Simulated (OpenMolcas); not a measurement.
# A workflow on C2H3F3 (1,1,1-trifluoroethane)

Aim: a single-point energy (HF/ANO-S-MB), then the vertical excitations (CASSCF(2,2)/ANO-S-VDZ), then the excited states (CASPT2(2,2)/ANO-S-VDZ) of C2H3F3 (1,1,1-trifluoroethane). 

The calculation is run with OpenMolcas 26.06.

## 1. The molecule

C2H3F3 has 8 atoms, charge 0, and is taken as a singlet. SMILES: `CC(F)(F)F`. The coordinates come from a PBE0-D4/def2-TZVP relaxation.

Bond lengths: C1–C2 1.497 Å, C2–F3 1.341 Å, C2–F4 1.341 Å, C2–F5 1.341 Å, C1–H6 1.089 Å, C1–H7 1.089 Å, C1–H8 1.089 Å. Some angles: C1–C2–F3 111.8°, C1–C2–F4 111.8°, C1–C2–F5 111.8°, F3–C2–F4 107.1°, F3–C2–F5 107.1°, F4–C2–F5 107.1°, C2–C1–H6 109.3°, C2–C1–H7 109.3°, C2–C1–H8 109.3°, H6–C1–H7 109.7°.

## 2. A single-point energy at HF/ANO-S-MB (run 1)

Input file step1.input:

```
&GATEWAY
Coord
8
bohr
C     -1.16293746    -0.26739625     0.89100587
C      1.05371129     0.20768090    -0.80067696
F      3.19892838    -0.72187538     0.17744528
F      0.74681976    -0.86587251    -3.07590721
F      1.42523144     2.68397801    -1.19033849
H     -0.83450306     0.63457003     2.71156802
H     -1.39461788    -2.29526135     1.15500061
H     -2.85839974     0.51608420     0.02645617
Basis=ANO-S-MB
Group=NoSym
&SEWARD
&SCF
PrOrbitals=1 1
```

Started as:

```sh
export MOLCAS_MEM=1860
pymolcas step1.input > step1.log
```

Standard output:

```text
--- Start Module: gateway ---
[...]
--- Stop Module: gateway /rc=_RC_ALL_IS_WELL_ ---
--- Start Module: seward ---
[...]
      Basis functions           28
--- Stop Module: seward /rc=_RC_ALL_IS_WELL_ ---
--- Start Module: scf ---
[...]
       Convergence after   9 Iterations
[...]
::    Total SCF energy                               -375.4078672698
[...]
      Total spin, S                                     0.0000000000
[...]
      Total electronic charge=   42.000000
      Total            charge=   -0.000000
[...]
      Dipole Moment (debye):
      Origin of the operator (angstrom)=    0.6021    0.1194   -0.4577
                   X= -1.8363E+00               Y= -3.9306E-01               Z=  1.4016E+00           Total=  2.3433E+00
      Quadrupole Moment (debye*angstrom):
[...]
--- Stop Module: scf /rc=_RC_ALL_IS_WELL_ ---
[...]
```

It took 2 s on 1 thread of Arm Neoverse V1, shared host; peak memory 0.37 GiB.

## 3. The vertical excitations at CASSCF(2,2)/ANO-S-VDZ (3 states averaged) (run 2)

Input file step2.inp:

```
* C2H3F3 CASSCF
&GATEWAY
Coord
8
bohr
C     -1.16293746    -0.26739625     0.89100587
C      1.05371129     0.20768090    -0.80067696
F      3.19892838    -0.72187538     0.17744528
F      0.74681976    -0.86587251    -3.07590721
F      1.42523144     2.68397801    -1.19033849
H     -0.83450306     0.63457003     2.71156802
H     -1.39461788    -2.29526135     1.15500061
H     -2.85839974     0.51608420     0.02645617
Basis=ANO-S-MB
Group=NoSym
&SEWARD
&RASSCF
FileOrb=$CurrDir/step1.ScfOrb
Spin=1
Nactel=2 0 0
Inactive=20
Ras2=2
CIRoot=3 3 1
OrbListing=Nothing
>>> COPY $Project.RunFile RUNFIL1
>>> COPY $Project.RasOrb INPORB
&GATEWAY
Coord
8
bohr
C     -1.16293746    -0.26739625     0.89100587
C      1.05371129     0.20768090    -0.80067696
F      3.19892838    -0.72187538     0.17744528
F      0.74681976    -0.86587251    -3.07590721
F      1.42523144     2.68397801    -1.19033849
H     -0.83450306     0.63457003     2.71156802
H     -1.39461788    -2.29526135     1.15500061
H     -2.85839974     0.51608420     0.02645617
Basis=ANO-S-VDZ
Group=NoSym
&SEWARD
>>> COPY $Project.RunFile RUNFIL2
&EXPBAS
&RASSCF
FileOrb=$Project.ExpOrb
Spin=1
Nactel=2 0 0
Inactive=20
Ras2=2
CIRoot=3 3 1
OrbListing=Nothing
OrbAppear=Compact
```

Started as:

```sh
export MOLCAS_MEM=1860
pymolcas step2.inp > step2.log
```

Standard output:

```text
--- Start Module: gateway ---
[...]
--- Stop Module: gateway /rc=_RC_ALL_IS_WELL_ ---
[...]
      Basis functions           28
[...]
      Number of active orbitals                  2
[...]
      Spin quantum number                      0.0
[...]
      Active orbitals                            2
[...]
      Number of CSFs                             3
[...]
      Number of root(s) required                 3
[...]
      Convergence after 32 iterations
[...]
      printout of CI-coefficients larger than  0.05 for root  1
      energy=    -375.397482
      conf/sym  11     Coeff  Weight
             1  20   0.68174 0.46477
             2  ud   0.66791 0.44610
             3  02   0.29855 0.08913
[...]
      Natural orbitals and occupation numbers for root  1
      sym 1:   1.999238   0.000762
      Natural orbitals and occupation numbers for root  2
      sym 1:   0.987541   1.012459
      Natural orbitals and occupation numbers for root  3
      sym 1:   0.000759   1.999241
      ************************************************************************************************************************
      *                                                    Final results                                                     *
[...]
::    RASSCF root number  1 Total energy:   -375.39748230
::    RASSCF root number  2 Total energy:   -374.90139263
::    RASSCF root number  3 Total energy:   -374.24174567
[...]
      Basis functions           51
[...]
--- Start Module: expbas ---
[...]
--- Stop Module: expbas /rc=_RC_ALL_IS_WELL_ ---
--- Start Module: rasscf ---
[...]
      Convergence after 58 iterations
[...]
      Natural orbitals and occupation numbers for root  1
      sym 1:   0.000325   1.999675
      Natural orbitals and occupation numbers for root  2
      sym 1:   1.015531   0.984469
      Natural orbitals and occupation numbers for root  3
      sym 1:   1.999678   0.000322
      ************************************************************************************************************************
      *                                                    Final results                                                     *
[...]
::    RASSCF root number  1 Total energy:   -375.73108597
::    RASSCF root number  2 Total energy:   -375.25946117
::    RASSCF root number  3 Total energy:   -374.68415589
[...]
      Total electronic charge=   42.000000
      Total            charge=   -0.000000
[...]
      Dipole Moment (debye):
      Origin of the operator (angstrom)=    0.6021    0.1194   -0.4577
                   X=  1.3961E+00               Y=  4.5302E-02               Z= -1.6909E+00           Total=  2.1932E+00
      Quadrupole Moment (debye*angstrom):
[...]
--- Stop Module: rasscf /rc=_RC_ALL_IS_WELL_ ---
[...]
```

Wall time 10 s (1 thread of Arm Neoverse V1, shared host); peak memory 0.38 GiB.

The roots found:

| excited state | energy (eV) |
| --- | --- |
| 1 | 12.834 |
| 2 | 28.488 |

## 4. The vertical excitations at CASPT2(2,2)/ANO-S-VDZ (ipea shift 0.25 Eh, pt2 variant MS, 3 states averaged) (run 3)

Input file step3.input:

```
>>> EXPORT MOLCAS_PRINT=2

&GATEWAY
  COORD
  8
  bohr
  C     -1.16293746    -0.26739625     0.89100587
  C      1.05371129     0.20768090    -0.80067696
  F      3.19892838    -0.72187538     0.17744528
  F      0.74681976    -0.86587251    -3.07590721
  F      1.42523144     2.68397801    -1.19033849
  H     -0.83450306     0.63457003     2.71156802
  H     -1.39461788    -2.29526135     1.15500061
  H     -2.85839974     0.51608420     0.02645617
  BASIS=ANO-S-VDZ
  GROUP=NoSym

&SEWARD

&RASSCF
  FILEORB=$CurrDir/step2.RasOrb
  SPIN=1
  NACTEL=2 0 0
  INACTIVE=20
  RAS2=2
  CIROOT=3 3 1
  ORBLISTING=Nothing
  ORBAPPEAR=Compact

&CASPT2
  MULTISTATE=all
  IMAGINARY=0.2

&RASSI
  NROFJOBIPHS=1 all
  IPHNAMES
  JOBMIX
  EJOB
```

Started as:

```sh
export MOLCAS_MEM=1860
pymolcas step3.input > step3.log
```

Standard output:

```text
--- Start Module: gateway ---
[...]
--- Stop Module: gateway /rc=_RC_ALL_IS_WELL_ ---
[...]
      Basis functions           51
[...]
      Number of active orbitals                  2
[...]
      Spin quantum number                      0.0
[...]
      Active orbitals                            2
[...]
      Number of CSFs                             3
[...]
      Number of root(s) required                 3
[...]
      Convergence after  4 iterations
[...]
      printout of CI-coefficients larger than  0.05 for root  1
      energy=    -375.731086
      conf/sym  11     Coeff  Weight
             1  20   0.31835 0.10135
             2  ud  -0.67181 0.45133
             3  02   0.66882 0.44733
[...]
      Natural orbitals and occupation numbers for root  1
      sym 1:   0.000325   1.999675
      Natural orbitals and occupation numbers for root  2
      sym 1:   0.984471   1.015529
      Natural orbitals and occupation numbers for root  3
      sym 1:   1.999678   0.000322
      ************************************************************************************************************************
      *                                                    Final results                                                     *
[...]
::    RASSCF root number  1 Total energy:   -375.73108644
::    RASSCF root number  2 Total energy:   -375.25946078
[...]
      Total electronic charge=   42.000000
      Total            charge=   -0.000000
[...]
      Dipole Moment (debye):
      Origin of the operator (angstrom)=    0.6021    0.1194   -0.4577
                   X=  1.3962E+00               Y=  4.5296E-02               Z= -1.6910E+00           Total=  2.1933E+00
      Quadrupole Moment (debye*angstrom):
[...]
--- Start Module: caspt2 ---
[...]
::    MS-CASPT2 Root  3     Total energy:   -375.28190025
[...]
--- Stop Module: caspt2 /rc=_RC_ALL_IS_WELL_ ---
--- Start Module: rassi ---
[...]
 ###    WARNING: EJOB used when HEFF is available, possible                  ###
 ###    extra interaction between states is ignored!                         ###
 ###############################################################################
[...]
::    RASSI State    1     Total energy:    -376.26425850058308
::    RASSI State    2     Total energy:    -375.80836391468654
::    RASSI State    3     Total energy:    -375.28190025016329
[...]
  SPIN-FREE ENERGIES:
  (Shifted by EMIN (a.u.) =       -376.2642585006)
 SF State       Relative EMIN(au)   Rel lowest level(eV)    D:o, cm**(-1)
     1             0.0000000000        0.0000000000              0.0000
     2             0.4558945859       12.4055236643         100057.2962
     3             0.9823582504       26.7313297841         215602.7149
[...]
--- Stop Module: rassi /rc=_RC_ALL_IS_WELL_ ---
[...]
```

Run time: 4.2 s. Hardware: 1 thread of Arm Neoverse V1, shared host; peak memory 0.38 GiB.

The roots found:

| excited state | energy (eV) | strength |
| --- | --- | --- |
| 1 | 12.406 | 0.1939 |
| 2 | 26.731 | 0.0003 |

## 5. What came out

| quantity | value |
| --- | --- |
| run 1, HF/ANO-S-MB: total energy | -375.40787 Eh |
| run 1, HF/ANO-S-MB: dipole moment | 2.34 D |
| run 1, HF/ANO-S-MB: HOMO energy | -17.06 eV |
| run 1, HF/ANO-S-MB: LUMO energy | 8.32 eV |
| run 1, HF/ANO-S-MB: HOMO–LUMO gap | 25.38 eV |
| run 2, CASSCF(2,2)/ANO-S-VDZ: energy of the lowest of 3 roots | -375.73109 Eh |
| run 2, CASSCF(2,2)/ANO-S-VDZ: dipole moment (CASSCF density) | 3.02 D |
| run 2, CASSCF(2,2)/ANO-S-VDZ: lowest excitation energy within this active space | 12.83 eV |
| run 3, CASPT2(2,2)/ANO-S-VDZ: energy of the lowest of 3 roots | -376.26426 Eh |
| run 3, CASPT2(2,2)/ANO-S-VDZ: dipole moment (CASSCF density) | 3.02 D |
| run 3, CASPT2(2,2)/ANO-S-VDZ: lowest excitation energy within this active space | 12.41 eV |

**Reading.** Mulliken charges (run 1, HF/ANO-S-MB) run from -0.73 on C1 to +0.84 on C2. The basis has no diffuse functions, so Rydberg states are missing or pushed up, and the true lowest state may lie lower. The brightest of the 2 transitions from the ground state lies at 12.41 eV (100 nm, f = 0.194).
